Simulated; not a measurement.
# How the LA phonon frequency at L of zinc-blende AlP moves with the method

No measured value is used here.

```csv
level (code),value (cm⁻¹),cell (Å³/atom)
LDA,336,20.05
PBE,333,20.88
B3LYP (VWN-RPA form),352,20.99
HSE06,348,20.52
LC-ωPBE,368,20.01
PBE0,350,20.49
Hartree–Fock,385,21.23
```

Each level is taken at its own relaxed cell. K meshes differ between the levels. The program's density-functional and Hartree–Fock values are scalar-relativistic unless marked +SOC, with PAW data made under PBE.

The program is a first-principles code.
